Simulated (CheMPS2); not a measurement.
# PH2 (SMILES [PH2]): DMRG/6-31G(d) (spherical functions), part 2 of 2

CheMPS2 1.8.12.

### Step 3. The quartet: a single-point energy at DMRG/6-31G(d) (spherical functions)

File integrals.py:

```python
from pyscf import ao2mo, cc, dft, gto, mcscf, mp, scf
from pyscf.tools import fcidump

geom = """
P      0.514470    -0.302750     0.252680
H      0.111510     1.027360     0.172420
H     -0.625980    -0.724620    -0.425100
"""
mol = gto.M(
    atom=geom,
    basis="6-31g*",
    spin=3,
    verbose=4,
    max_memory=2000,
)
print("nao: %d" % (mol.nao))
mf = scf.ROHF(mol)
mf.conv_tol = 1e-10
mf.max_cycle = 200
mf.kernel()
if not mf.converged:
    mf = mf.newton().run(mf.mo_coeff, mf.mo_occ)
print("E(SCF): %.10f" % (mf.e_tot))
# MP2, CCSD and CCSD(T) with the same frozen core
ref = scf.UHF(mol).run(mf.make_rdm1(), conv_tol=1e-10)
pt = mp.MP2(ref, frozen=5).run()
mycc = cc.CCSD(ref, frozen=5)
mycc.max_cycle = 150
mycc.kernel()
print("E(MP2): %.10f" % (pt.e_tot))
if mycc.converged:
    print("E(CCSD): %.10f" % (mycc.e_tot))
    print(f"E(CCSD(T)): {mycc.e_tot + mycc.ccsd_t():.10f}")
# a few density functionals on the same geometry and basis
ks = dft.UKS(mol, xc="pbe0").set(conv_tol=1e-9, verbose=3).run(mf.make_rdm1())
if ks.converged:
    print(f"E(PBE0): {ks.e_tot:.8f}")
ks = dft.UKS(mol, xc="m06l").set(conv_tol=1e-9, verbose=3).run(mf.make_rdm1())
if ks.converged:
    print(f"E(M06-L): {ks.e_tot:.8f}")
ks = dft.UKS(mol, xc="tpssh").set(conv_tol=1e-9, verbose=3).run(mf.make_rdm1())
if ks.converged:
    print("E(TPSSh): %.8f" % (ks.e_tot))
ks = dft.UKS(mol, xc="revpbe").set(conv_tol=1e-9, verbose=3).run(mf.make_rdm1())
if ks.converged:
    print(f"E(revPBE): {ks.e_tot:.8f}")
# write the integrals of the correlated orbitals
cas = mcscf.CASCI(mf, 17, 7)
h1, ecore = cas.get_h1eff()
fcidump.from_integrals("FCIDUMP", h1, cas.get_h2eff(), 17, 7, nuc=ecore, ms=3)
# exact diagonalisation in the same space
ci = mcscf.CASCI(mf, 17, (5, 2))
ci.fix_spin_(ss=3.75)
ci.fcisolver.conv_tol = 1e-10
ci.fcisolver.max_cycle = 200
ci.kernel()
print(f"exact diagonalisation: {ci.e_tot:.10f}")
```

File dmrg.input:

```
FCIDUMP = FCIDUMP
GROUP = 0
MULTIPLICITY = 4
NELECTRONS = 7
IRREP = 0
EXCITATION = 0
SWEEP_STATES = 150, 300, 300
SWEEP_ENERGY_CONV = 1e-04, 1e-04, 1e-06
SWEEP_MAX_SWEEPS = 4, 3, 6
SWEEP_NOISE_PREFAC = 0.05, 0.005, 0.0
SWEEP_DVDSON_RTOL = 3e-04, 3e-04, 3e-05
NOCC = 0
NACT = 17
NVIR = 0
MOLCAS_FIEDLER = FALSE
PRINT_CORR = TRUE
TMP_FOLDER = .
```

Command:

```sh
$ python integrals.py && chemps2 --file=dmrg.input
```

Standard output:

```text
$ python integrals.py

[INPUT] verbose = 4
[INPUT] num. atoms = 3
[INPUT] num. electrons = 17
[INPUT] charge = 0
[INPUT] spin (= nelec alpha-beta = 2S) = 3
[INPUT] symmetry False subgroup None
[INPUT] Mole.unit = angstrom
[INPUT] Symbol           X                Y                Z      unit          X                Y                Z       unit  Magmom
[INPUT]  1 P      0.514470000000  -0.302750000000   0.252680000000 AA    0.972207399305  -0.572114584212   0.477495997155 Bohr   0.0
[INPUT]  2 H      0.111510000000   1.027360000000   0.172420000000 AA    0.210723360150   1.941429031333   0.325826578398 Bohr   0.0
[INPUT]  3 H     -0.625980000000  -0.724620000000  -0.425100000000 AA   -1.182930759455  -1.369333344382  -0.803322575553 Bohr   0.0

nuclear repulsion = 11.6692711396351
number of shells = 12
number of NR pGTOs = 59
number of NR cGTOs = 22
basis = 6-31g*
ecp = {}
CPU time:         0.55
nao: 22

******** <class 'pyscf.scf.rohf.ROHF'> ********
method = ROHF
initial guess = minao
damping factor = 0
level_shift factor = 0
DIIS = <class 'pyscf.scf.diis.CDIIS'>
diis_start_cycle = 1
diis_space = 8
diis_damp = 0
SCF conv_tol = 1e-10
SCF conv_tol_grad = None
SCF max_cycles = 200
direct_scf = True
direct_scf_tol = 1e-13
chkfile to save SCF result = tmp_nhxnp9s
max_memory 2000 MB (current use 100 MB)
num. doubly occ = 7  num. singly occ = 3
Set gradient conv threshold to 1e-05
init E= -341.574434563614
[... the frontier-level lines of each cycle are left out ...]
cycle= 1 E= -341.599925248623  delta_E= -0.0255  |g|= 0.179  |ddm|= 3.38
cycle= 2 E= -341.62693885209  delta_E= -0.027  |g|= 0.051  |ddm|= 0.771
cycle= 3 E= -341.629339437483  delta_E= -0.0024  |g|= 0.0179  |ddm|= 0.0856
cycle= 4 E= -341.629919828068  delta_E= -0.00058  |g|= 0.0044  |ddm|= 0.0601
cycle= 5 E= -341.629963569738  delta_E= -4.37e-05  |g|= 0.00122  |ddm|= 0.0145
cycle= 6 E= -341.629965438927  delta_E= -1.87e-06  |g|= 0.000163  |ddm|= 0.00411
cycle= 7 E= -341.629965472455  delta_E= -3.35e-08  |g|= 2.84e-05  |ddm|= 0.000471
cycle= 8 E= -341.629965473334  delta_E= -8.79e-10  |g|= 1.68e-06  |ddm|= 9.84e-05
cycle= 9 E= -341.629965473337  delta_E= -2.96e-12  |g|= 2.53e-07  |ddm|= 5.54e-06
Extra cycle  E= -341.629965473338  delta_E= -1.14e-13  |g|= 6.94e-08  |ddm|= 7.76e-07
converged SCF energy = -341.629965473338
E(SCF): -341.6299654733

******** <class 'pyscf.scf.uhf.UHF'> ********
method = UHF
initial guess = minao
damping factor = 0
level_shift factor = 0
DIIS = <class 'pyscf.scf.diis.CDIIS'>
diis_start_cycle = 1
diis_space = 8
diis_damp = 0
SCF conv_tol = 1e-10
SCF conv_tol_grad = None
SCF max_cycles = 50
direct_scf = True
direct_scf_tol = 1e-13
chkfile to save SCF result = tmpnaam_52z
max_memory 2000 MB (current use 104 MB)
number electrons alpha = 10  beta = 7
Set gradient conv threshold to 1e-05
init E= -341.629965473338
cycle= 1 E= -341.632474148281  delta_E= -0.00251  |g|= 0.0185  |ddm|= 0.059
cycle= 2 E= -341.632770781189  delta_E= -0.000297  |g|= 0.00772  |ddm|= 0.0224
cycle= 3 E= -341.632853865654  delta_E= -8.31e-05  |g|= 0.00207  |ddm|= 0.0192
cycle= 4 E= -341.63286415189  delta_E= -1.03e-05  |g|= 0.000293  |ddm|= 0.0103
cycle= 5 E= -341.632864344024  delta_E= -1.92e-07  |g|= 0.000108  |ddm|= 0.00118
cycle= 6 E= -341.632864370745  delta_E= -2.67e-08  |g|= 2.6e-05  |ddm|= 0.000408
cycle= 7 E= -341.632864372012  delta_E= -1.27e-09  |g|= 4.89e-06  |ddm|= 8.55e-05
cycle= 8 E= -341.632864372055  delta_E= -4.37e-11  |g|= 7.48e-07  |ddm|= 2.14e-05
Extra cycle  E= -341.632864372057  delta_E= -1.25e-12  |g|= 3.71e-07  |ddm|= 4.7e-06
converged SCF energy = -341.632864372057  <S^2> = 3.7555531  2S+1 = 4.0027756

******** <class 'pyscf.mp.ump2.UMP2'> ********
nocc = (np.int64(5), np.int64(2)), nmo = (17, 17)
frozen orbitals 5
max_memory 2000 MB (current use 114 MB)
E(UMP2) = -341.699106534689  E_corr = -0.0662421626325402
E(SCS-UMP2) = -341.699741092747  E_corr = -0.0668767206901727
E_corr(same-spin) = -0.0145544705410103
E_corr(oppo-spin) = -0.05168769209153

******** <class 'pyscf.cc.uccsd.UCCSD'> ********
CC2 = 0
CCSD nocc = (np.int64(5), np.int64(2)), nmo = (17, 17)
frozen orbitals 5
max_cycle = 150
direct = 0
conv_tol = 1e-07
conv_tol_normt = 1e-06
diis_space = 6
diis_start_cycle = 0
diis_start_energy_diff = 1e+09
max_memory 2000 MB (current use 114 MB)
Init t2, MP2 energy = -0.0662421621142415
Init E_corr(UCCSD) = -0.0662421621144225
cycle = 1  E_corr(UCCSD) = -0.0806783117616124  dE = -0.0144361496  norm(t1,t2) = 0.050914
cycle = 2  E_corr(UCCSD) = -0.0848466433185467  dE = -0.00416833156  norm(t1,t2) = 0.0253204
cycle = 3  E_corr(UCCSD) = -0.0883036485569106  dE = -0.00345700524  norm(t1,t2) = 0.0158405
cycle = 4  E_corr(UCCSD) = -0.0882756178757693  dE = 2.80306811e-05  norm(t1,t2) = 0.00615736
cycle = 5  E_corr(UCCSD) = -0.0884327352341311  dE = -0.000157117358  norm(t1,t2) = 0.00226823
cycle = 6  E_corr(UCCSD) = -0.0884139649075182  dE = 1.87703266e-05  norm(t1,t2) = 0.000578345
cycle = 7  E_corr(UCCSD) = -0.0884316308107928  dE = -1.76659033e-05  norm(t1,t2) = 0.000155083
cycle = 8  E_corr(UCCSD) = -0.0884269630524027  dE = 4.66775839e-06  norm(t1,t2) = 5.08399e-05
cycle = 9  E_corr(UCCSD) = -0.0884269462908567  dE = 1.67615461e-08  norm(t1,t2) = 1.03267e-05
cycle = 10  E_corr(UCCSD) = -0.088427108885834  dE = -1.62594977e-07  norm(t1,t2) = 3.67103e-06
cycle = 11  E_corr(UCCSD) = -0.088427183199148  dE = -7.4313314e-08  norm(t1,t2) = 1.00789e-06
[... 1 line left out ...]
UCCSD converged
[... 23 lines left out ...]
converged SCF energy = -342.113332972106  <S^2> = 3.7519348  2S+1 = 4.0009673
[... 19 lines left out ...]
converged SCF energy = -342.235372302056  <S^2> = 3.7537522  2S+1 = 4.0018757
[... 19 lines left out ...]
converged SCF energy = -342.269795178725  <S^2> = 3.7527384  2S+1 = 4.001369
[... 19 lines left out ...]
converged SCF energy = -342.183921470304  <S^2> = 3.7515158  2S+1 = 4.0007578
[... 6 lines left out ...]
sorting_mo_energy = False
[... 15 lines left out ...]
CASCI converged
[... 69 lines left out ...]
***     Minimum energy           = -341.660385342708
***     Maximum discarded weight = 0
[... 34 lines left out ...]
***     Minimum energy           = -341.680940873544
***     Maximum discarded weight = 3.56645840170077e-07
[... 6 lines left out ...]
***     Minimum energy           = -341.722200679015
***     Maximum discarded weight = 2.35147468503832e-05
[... 5 lines left out ...]
***     Minimum energy           = -341.722907220935
***     Maximum discarded weight = 3.02309998333363e-05
[... 6 lines left out ...]
***     Minimum energy           = -341.723126048921
***     Maximum discarded weight = 3.17304264908739e-05
[... 5 lines left out ...]
***     Minimum energy           = -341.723150896434
***     Maximum discarded weight = 2.80793179537923e-05
[... 6 lines left out ...]
***     Minimum energy           = -341.723209390469
***     Maximum discarded weight = 2.8005375239568e-05
[... 5 lines left out ...]
***     Minimum energy           = -341.723215097511
***     Maximum discarded weight = 2.74159327313547e-05
[... 7 lines left out ...]
***     Maximum discarded weight during the last sweep     = 2.74159327313547e-05
[... 5 lines left out ...]
***     Minimum energy           = -341.723713238327
***     Maximum discarded weight = 0
[... 5 lines left out ...]
***     Minimum energy           = -341.724003957512
***     Maximum discarded weight = 2.99124712487793e-06
[... 6 lines left out ...]
***     Minimum energy           = -341.72403535235
***     Maximum discarded weight = 3.70796381655237e-06
[... 5 lines left out ...]
***     Minimum energy           = -341.724035586434
***     Maximum discarded weight = 3.73493335219555e-06
[... 7 lines left out ...]
***     Maximum discarded weight during the last sweep     = 3.73493335219555e-06
[... 5 lines left out ...]
***     Minimum energy           = -341.724042335107
***     Maximum discarded weight = 3.83223538552385e-06
[... 5 lines left out ...]
***     Minimum energy           = -341.724042667778
***     Maximum discarded weight = 3.93182240080682e-06
[... 6 lines left out ...]
***     Minimum energy           = -341.724043231617
***     Maximum discarded weight = 4.10854851744798e-06
[... 5 lines left out ...]
***     Minimum energy           = -341.724043287543
***     Maximum discarded weight = 4.10096688769885e-06
[... 7 lines left out ...]
***     Maximum discarded weight during the last sweep     = 4.10096688769885e-06
[... 18 lines left out ...]
Spin correlation function = 4 * ( < S_i^z S_j^z > - < S_i^z > * < S_j^z > )
Hamiltonian index order is used!

   Columns 1 to 8

    0.028574   -0.005715    0.001835    0.000534    0.004194   -0.000576   -0.001932   -0.000116
   -0.005715    0.039642    0.001284    0.007968   -0.000480    0.005147    0.000185   -0.003150
    0.001835    0.001284    0.964846    0.312925    0.316461    0.001674    0.000100    0.000085
[... 13 lines of this table left out ...]
    0.000657   -0.000241    0.000070    0.000775   -0.000305   -0.000885   -0.000062   -0.000167

   Columns 9 to 16

    0.000100   -0.000000    0.000152    0.000181    0.000353    0.000750    0.000449    0.000060
    0.001038    0.000362   -0.000522   -0.000784    0.000283   -0.001929   -0.000151    0.000354
   -0.000593    0.000897    0.000547   -0.000123    0.000196    0.001004    0.000654    0.000183
[... 13 lines of this table left out ...]
   -0.000120   -0.000014   -0.000049    0.000007   -0.000003   -0.000041   -0.000057   -0.000829

   Columns 17 to 17

    0.000657
   -0.000241
    0.000070
    0.000775
   -0.000305
   -0.000885
   -0.000062
   -0.000167
   -0.000120
   -0.000014
   -0.000049
    0.000007
   -0.000003
   -0.000041
   -0.000057
   -0.000829
    0.005357

--------------------------------------------------------
Spin-flip correlation function = < S_i^+ S_j^- > + < S_i^- S_j^+ >
Hamiltonian index order is used!

   Columns 1 to 8

    0.028574   -0.005715    0.001835    0.000534    0.004194   -0.000576   -0.001932   -0.000116
   -0.005715    0.039642    0.001284    0.007968   -0.000480    0.005147    0.000185   -0.003150
    0.001835    0.001284    0.964846    0.312925    0.316461    0.001674    0.000100    0.000085
[... 13 lines of this table left out ...]
    0.000657   -0.000241    0.000070    0.000775   -0.000305   -0.000885   -0.000062   -0.000167

   Columns 9 to 16

    0.000100   -0.000000    0.000152    0.000181    0.000353    0.000750    0.000449    0.000060
    0.001038    0.000362   -0.000522   -0.000784    0.000283   -0.001929   -0.000151    0.000354
   -0.000593    0.000897    0.000547   -0.000123    0.000196    0.001004    0.000654    0.000183
[... 13 lines of this table left out ...]
   -0.000120   -0.000014   -0.000049    0.000007   -0.000003   -0.000041   -0.000057   -0.000829

   Columns 17 to 17

    0.000657
   -0.000241
    0.000070
    0.000775
   -0.000305
   -0.000885
   -0.000062
   -0.000167
   -0.000120
   -0.000014
   -0.000049
    0.000007
   -0.000003
   -0.000041
   -0.000057
   -0.000829
    0.005357

--------------------------------------------------------
Density correlation function = < n_i n_j > - < n_i > * < n_j >
Hamiltonian index order is used!

   Columns 1 to 8

    0.045147    0.008040   -0.004408    0.001070    0.000426   -0.009891   -0.005458   -0.004099
    0.008040    0.070877   -0.017892    0.002393    0.016927   -0.033343   -0.002641   -0.008384
   -0.004408   -0.017892    0.034856   -0.000414   -0.018040    0.013248   -0.000552   -0.001244
[... 13 lines of this table left out ...]
   -0.003709   -0.004924    0.000172   -0.000233   -0.001083    0.000911    0.000070    0.000155

   Columns 9 to 16

   -0.003791   -0.002726   -0.002940   -0.003605   -0.004405   -0.003294   -0.002940   -0.003417
   -0.004646   -0.001452   -0.004493   -0.003761   -0.001097   -0.004906   -0.002830   -0.007867
   -0.001574   -0.000832   -0.000668   -0.000894   -0.000848   -0.000851   -0.000409    0.000349
[... 13 lines of this table left out ...]
    0.000178    0.000057    0.000146    0.000137    0.000114    0.000057    0.000095    0.000838

   Columns 17 to 17

   -0.003709
   -0.004924
    0.000172
   -0.000233
   -0.001083
    0.000911
    0.000070
    0.000155
    0.000178
    0.000057
    0.000146
    0.000137
    0.000114
    0.000057
    0.000095
    0.000838
    0.007020

--------------------------------------------------------
Singlet diradical correlation function = < d_i,up d_j,down > + < d_i,down d_j,up > - < d_i,up > * < d_j,down > - < d_i,down > * < d_j,up >
Hamiltonian index order is used!

   Columns 1 to 8

   -0.000408    0.006701   -0.005083   -0.003254   -0.004560    0.003636    0.002565    0.001623
    0.006701   -0.000786   -0.011054   -0.006113   -0.012579    0.007119    0.000789    0.003755
   -0.005083   -0.011054   -0.465463   -0.154538   -0.147781   -0.009492   -0.000342   -0.000596
[... 13 lines of this table left out ...]
    0.001152    0.001681   -0.000714   -0.000503   -0.000699    0.000902    0.000068    0.000164

   Columns 9 to 16

    0.001176    0.000946    0.001077    0.000772    0.001210    0.000810    0.000827    0.000997
    0.001240    0.000481    0.001682    0.001305    0.000328    0.002534    0.000882    0.001300
   -0.001845   -0.000930   -0.001237   -0.000564   -0.001731   -0.000778   -0.000868   -0.000903
[... 13 lines of this table left out ...]
    0.000148    0.000036    0.000099    0.000067    0.000059    0.000050    0.000077    0.000831

   Columns 17 to 17

    0.001152
    0.001681
   -0.000714
   -0.000503
   -0.000699
    0.000902
    0.000068
    0.000164
    0.000148
    0.000036
    0.000099
    0.000067
    0.000059
    0.000050
    0.000077
    0.000831
   -0.000014

--------------------------------------------------------
Two-orbital mutual information = 0.5 * ( s1(i) + s1(j) - s2(i,j) ) * ( 1 - delta(i,j) )
Hamiltonian index order is used!

   Columns 1 to 8

    0           0.010008    0.015697    0.008303    0.004763    0.009516    0.008726    0.004723
    0.010008    0           0.031785    0.005399    0.043279    0.044044    0.002484    0.011686
    0.015697    0.031785    0           0.131071    0.169603    0.025704    0.000617    0.001315
[... 13 lines of this table left out ...]
    0.004847    0.005996    0.001112    0.000222    0.002389    0.001561    0.000195    0.000530

   Columns 9 to 16

    0.003614    0.002860    0.003296    0.004405    0.005762    0.004093    0.003546    0.003485
    0.004611    0.001158    0.005109    0.003971    0.000664    0.006286    0.002416    0.008564
    0.006924    0.001341    0.002207    0.001603    0.004710    0.000879    0.001175    0.001632
[... 13 lines of this table left out ...]
    0.000222    0.000031    0.000513    0.000199    0.000116    0.000088    0.000157    0.001920

   Columns 17 to 17

    0.004847
    0.005996
    0.001112
    0.000222
    0.002389
    0.001561
    0.000195
    0.000530
    0.000222
    0.000031
    0.000513
    0.000199
    0.000116
    0.000088
    0.000157
    0.001920
    0

--------------------------------------------------------
```

It took 3.1 min on 1 thread of Arm Neoverse V1, shared host; peak memory 0.3 GiB.

### Step 4. Outcome

What follows sums up all 2 parts.

Level: DMRG/6-31G* (spherical functions), 5 core orbitals frozen.

```
                                        quantity          value
                run 1, DMRG/6-31G*: total energy  -341.95845 Eh
                           quartet: total energy  -341.72404 Eh
vertical energy of the quartet above the doublet       6.379 eV
```

In words: At this shape the quartet lies 6.38 eV (147 kcal/mol) above the doublet.
